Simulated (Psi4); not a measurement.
# CH3ClSi (SMILES C[Si]Cl) at 3 levels

Wanted: a comparison of 3 runs (HF/3-21G, HF/def2-SVP, HF/3ZaPa-NR) of CH3ClSi. 

The calculation is run with Psi4 1.11.

## Step 1: The structure to begin with

The species is CH3ClSi (6 atoms), meant as a singlet with charge 0. As SMILES, `C[Si]Cl`. Geometry: relaxed at PBE0-D4/def2-TZVP.

Bond lengths: C1–Si2 1.887 Å, Si2–Cl3 2.093 Å, C1–H4 1.096 Å, C1–H5 1.093 Å, C1–H6 1.096 Å. Angles: C1–Si2–Cl3 98.3°, Si2–C1–H4 110.2°, Si2–C1–H5 111.6°, Si2–C1–H6 110.2°, H4–C1–H5 109.0°, H4–C1–H6 106.7°, H5–C1–H6 109.0°.

## Step 2: The energy at HF/3-21G (run 1)

job.json reads:

```json
{
 "schema_name": "qcschema_input",
 "schema_version": 1,
 "molecule": {
  "schema_name": "qcschema_molecule",
  "schema_version": 2,
  "symbols": ["C", "Si", "Cl", "H", "H", "H"],
  "geometry": [-0.79538573, 0.71091497, -0.3346705, 0.4312355, -1.21339314, 2.40581033, 3.51054422, -2.8986509, 0.58298051, 0.6685851, 2.0140701, -1.00420046, -2.47308458, 1.79505085, 0.18916159, -1.26252602, -0.52912331, -1.92638681],
  "molecular_charge": 0,
  "molecular_multiplicity": 1,
  "fix_symmetry": "c1",
  "fix_com": true,
  "fix_orientation": true
 },
 "driver": "energy",
 "model": {
  "method": "hf",
  "basis": "3-21G"
 },
 "keywords": {
  "puream": true,
  "e_convergence": 1e-09,
  "d_convergence": 1e-08,
  "scf_type": "pk",
  "scf_properties": ["WIBERG_LOWDIN_INDICES", "QUADRUPOLE", "MULLIKEN_CHARGES"]
 }
}
```

On the command line:

```console
$ psi4 --qcschema job.json -n 1 --memory 1600MB
```

stdout:

```text
[...]
  Running in c1 symmetry.
[...]
  Nuclear repulsion =  128.153233365116364
[...]
  Multiplicity = 1
[...]
  Nalpha       = 20
  Nbeta        = 20
[...]
    Number of basis functions: 41
[...]
   @RHF iter   1:  -784.07084515151666   -5.76140e-01   6.34318e-03 DIIS/ADIIS
[...]
   @RHF iter  11:  -784.11301527572493   -7.95808e-13   2.00612e-09 DIIS
[...]
    Orbital Energies [Eh]
    ---------------------
    Doubly Occupied:
       1A   -104.087514     2A    -68.359221     3A    -11.172068
       4A    -10.483653     5A     -7.946741     6A     -7.943403
       7A     -7.942838     8A     -6.163004     9A     -4.254939
      10A     -4.253760    11A     -4.251701    12A     -1.100951
      13A     -0.971705    14A     -0.649115    15A     -0.585876
      16A     -0.579146    17A     -0.498828    18A     -0.467726
      19A     -0.457251    20A     -0.342704
[...]
  @RHF Final Energy:  -784.11301527572493
   => Energetics <=
    Nuclear Repulsion Energy =            128.1532333651163640
    One-Electron Energy =               -1339.5082102153623964
    Two-Electron Energy =                 427.2419615745211559
    Total Energy =                       -784.1130152757248197
[...]
 Multipole Moments:
 ------------------------------------------------------------------------------------
     Multipole            Electronic (a.u.)      Nuclear  (a.u.)        Total (a.u.)
 ------------------------------------------------------------------------------------
 L = 1.  Multiply by 2.5417464519 to convert [e a0] to [Debye]
 Dipole X            :        -58.8444868           57.8772089           -0.9672780
 Dipole Y            :         59.4631600          -58.7190818            0.7440782
 Dipole Z            :        -38.8638743           38.8425646           -0.0213097
 Magnitude           :                                                    1.2205463
 L = 2.  Multiply by 1.3450342976 to convert [e a0^2] to [Debye ang]
 Quadrupole XX       :       -253.0564698          224.0631051          -28.9933647
 Quadrupole XY       :        190.6243091         -186.1323446            4.4919645
[...]
  Mulliken Charges: (a.u.)
   Center  Symbol    Alpha    Beta     Spin     Total
       1     C     3.57246  3.57246  0.00000 -1.14493
       2    SI     6.53352  6.53352  0.00000  0.93297
       3    CL     8.76412  8.76412  0.00000 -0.52824
       4     H     0.37392  0.37392  0.00000  0.25216
       5     H     0.38208  0.38208  0.00000  0.23584
       6     H     0.37390  0.37390  0.00000  0.25220
   Total alpha = 20.00000, Total beta = 20.00000, Total charge =  0.00000
  Wiberg Bond Indices using Orthogonal Lowdin Orbitals:
[...]
```

The result, in JSON:

```text
{
 "driver": "energy",
 "model": {
  "method": "hf",
  "basis": "3-21G"
 },
 "success": true,
 "return_result": -784.1130152757249,
 "properties": {
  "calcinfo_nbasis": 41,
  "calcinfo_nmo": 41,
  "calcinfo_nalpha": 20,
  "calcinfo_nbeta": 20,
  "calcinfo_natom": 6,
  "nuclear_repulsion_energy": 128.15323336511636,
  "return_energy": -784.1130152757249,
  "scf_one_electron_energy": -1339.5082102153624,
  "scf_two_electron_energy": 427.24196157452116,
  "scf_dipole_moment": [-0.9672779594149574, 0.7440782307166529, -0.021309710738748322],
  "scf_total_energy": -784.1130152757249,
  "scf_iterations": 11
 }
}
```

Run time: 1.4 s. Hardware: 1 thread of INTEL XEON PLATINUM 8581C at 2.10GHz (Emerald Rapids), shared host; peak memory 0.18 GiB.

## Step 3: The energy at HF/def2-SVP (run 2)

calc.in reads:

```
memory 1600 MB

molecule mol {
  0 1
  C     -0.420900     0.376200    -0.177100
  Si     0.228200    -0.642100     1.273100
  Cl     1.857700    -1.533900     0.308500
  H      0.353800     1.065800    -0.531400
  H     -1.308700     0.949900     0.100100
  H     -0.668100    -0.280000    -1.019400
  symmetry c1
  no_reorient
  no_com
}

set globals {
  basis         def2-SVP
  reference     rhf
  puream        true
  e_convergence 1e-09
  d_convergence 1e-08
  scf_type      pk
}

e, wfn = energy("hf", return_wfn=True)
oeprop(wfn, "DIPOLE", "MULLIKEN_CHARGES", "LOWDIN_CHARGES")
```

On the command line:

```console
$ psi4 -n 1 calc.in calc.out
```

calc.out:

```text
[...]
  Running in c1 symmetry.
[...]
  Nuclear repulsion =  128.153233316674061
[...]
  Multiplicity = 1
[...]
  Nalpha       = 20
  Nbeta        = 20
[...]
    Number of basis functions: 65
[...]
   @RHF iter   1:  -787.72535946716289   -5.69671e-01   4.92239e-03 ADIIS/DIIS
[...]
   @RHF iter  11:  -787.79020211319812   -7.50333e-12   6.46167e-09 DIIS
[...]
    Orbital Energies [Eh]
    ---------------------
    Doubly Occupied:
       1A   -104.775910     2A    -68.801148     3A    -11.223867
       4A    -10.540391     5A     -8.014598     6A     -8.012658
       7A     -8.012106     8A     -6.169550     9A     -4.275752
      10A     -4.275325    11A     -4.272919    12A     -1.083636
      13A     -0.948134    14A     -0.636741    15A     -0.576534
      16A     -0.569216    17A     -0.497235    18A     -0.464359
      19A     -0.455468    20A     -0.333337
[...]
  @RHF Final Energy:  -787.79020211319812
   => Energetics <=
    Nuclear Repulsion Energy =            128.1532333166740614
    One-Electron Energy =               -1344.0091042434471547
    Two-Electron Energy =                 428.0656688135749732
    Total Energy =                       -787.7902021131981201
[...]
 Multipole Moments:
 ------------------------------------------------------------------------------------
     Multipole            Electronic (a.u.)      Nuclear  (a.u.)        Total (a.u.)
 ------------------------------------------------------------------------------------
 L = 1.  Multiply by 2.5417464519 to convert [e a0] to [Debye]
 Dipole X            :        -58.4314168           57.8772090           -0.5542078
 Dipole Y            :         59.2012753          -58.7190820            0.4821933
 Dipole Z            :        -39.0092778           38.8425646           -0.1667131
 Magnitude           :                                                    0.7532928
[...]
  Mulliken Charges: (a.u.)
   Center  Symbol    Alpha    Beta     Spin     Total
       1     C     3.20756  3.20756  0.00000 -0.41512
       2    SI     6.71369  6.71369  0.00000  0.57263
       3    CL     8.68929  8.68929  0.00000 -0.37858
       4     H     0.46132  0.46132  0.00000  0.07737
       5     H     0.46684  0.46684  0.00000  0.06632
       6     H     0.46131  0.46131  0.00000  0.07739
   Total alpha = 20.00000, Total beta = 20.00000, Total charge =  0.00000
  Lowdin Charges: (a.u.)
   Center  Symbol    Alpha    Beta     Spin     Total
[...]
```

Run time: 1.6 s. Hardware: 1 thread of INTEL XEON PLATINUM 8581C at 2.10GHz (Emerald Rapids), shared host; peak memory 0.22 GiB.

## Step 4: A single-point energy at HF/3ZaPa-NR (density fitting, IEF-PCM acetone) (run 3)

ch3clsi.dat reads:

```
memory 1600 MB

molecule m {
  0 1
  C     -0.420900     0.376200    -0.177100
  Si     0.228200    -0.642100     1.273100
  Cl     1.857700    -1.533900     0.308500
  H      0.353800     1.065800    -0.531400
  H     -1.308700     0.949900     0.100100
  H     -0.668100    -0.280000    -1.019400
  symmetry c1
  no_reorient
  no_com
}

set globals {
  reference rhf
  scf_type df
  level_shift 0.5
  maxiter 50
  pcm true
}

pcm = {
  Units = Angstrom
  Medium {
    SolverType = IEFPCM
    Solvent = Acetone
  }
  Cavity {
    Type = GePol
    RadiiSet = UFF
    Scaling = False
    Area = 0.5
    Mode = Implicit
  }
}

e, wfn = energy("hf/3ZaPa-NR", return_wfn=True)
```

On the command line:

```console
$ psi4 -i ch3clsi.dat -o ch3clsi.out -n 1
```

ch3clsi.out:

```text
[...]
  Running in c1 symmetry.
[...]
  Nuclear repulsion =  128.153233316674061
[...]
  Multiplicity = 1
[...]
  Nalpha       = 20
  Nbeta        = 20
[...]
    Number of basis functions: 189
[...]
   @DF-RHF iter   1:  -788.02013610810059   -5.94033e-01   2.21590e-03 DIIS/ADIIS
[...]
   @DF-RHF iter   8:  -788.11960593496804   -1.58478e-07   2.76026e-07 DIIS
[...]
    Orbital Energies [Eh]
    ---------------------
    Doubly Occupied:
       1A   -104.818686     2A    -68.819538     3A    -11.203840
       4A    -10.547593     5A     -8.014267     6A     -8.013493
       7A     -8.013220     8A     -6.162067     9A     -4.264712
      10A     -4.264294    11A     -4.262258    12A     -1.089792
      13A     -0.943121    14A     -0.633023    15A     -0.562410
      16A     -0.553735    17A     -0.495257    18A     -0.470640
      19A     -0.459099    20A     -0.329671
[...]
  @DF-RHF Final Energy:  -788.11960593496804
   => Energetics <=
    Nuclear Repulsion Energy =            128.1532333166740614
    One-Electron Energy =               -1344.3815659777362725
    Two-Electron Energy =                 428.1170076573685037
    PCM Polarization Energy =              -0.0082809312741154
    Total Energy =                       -788.1196059349679217
[...]
 Multipole Moments:
 ------------------------------------------------------------------------------------
     Multipole            Electronic (a.u.)      Nuclear  (a.u.)        Total (a.u.)
 ------------------------------------------------------------------------------------
 L = 1.  Multiply by 2.5417464519 to convert [e a0] to [Debye]
 Dipole X            :        -58.6445894           57.8772090           -0.7673805
 Dipole Y            :         59.3784264          -58.7190820            0.6593444
 Dipole Z            :        -39.0505528           38.8425646           -0.2079882
 Magnitude           :                                                    1.0328925
[...]
```

Run time: 8.7 s. Hardware: 1 thread of INTEL XEON PLATINUM 8581C at 2.10GHz (Emerald Rapids), shared host; peak memory 0.49 GiB.

## Step 5: Overview of the runs

```csv
run,level,integrals,integral approximation,SCF convergence threshold,energy (Eh),dipole moment (D),HOMO energy (eV),LUMO energy (eV),wall time
1,HF/3-21G,pk,none,1e-09,-784.113015,3.10,-9.33,0.35,1.4 s
2,HF/def2-SVP,pk,none,1e-09,-787.790202,1.91,-9.07,0.82,1.6 s
3,"HF/3ZaPa-NR (density fitting, IEF-PCM acetone)",df,program's default,–,-788.119606,2.63,-8.97,0.84,8.7 s
```

## Step 6: What came out

| quantity | value |
| --- | --- |
| run 3: total energy | -788.11961 Eh |
| run 3: dipole moment | 2.63 D |
| run 3: HOMO energy | -8.97 eV |
| run 3: LUMO energy | 0.84 eV |
| run 3: HOMO–LUMO gap | 9.81 eV |
| run 3: solvent term in the energy | -21.7 kJ/mol |

What this shows: The dipole moment runs from 1.91 D (HF/def2-SVP) to 3.10 D (HF/3-21G). The HOMO–LUMO gap runs from 9.68 eV (HF/3-21G) to 9.89 eV (HF/def2-SVP). All runs together took 12 s, the longest 8.7 s.
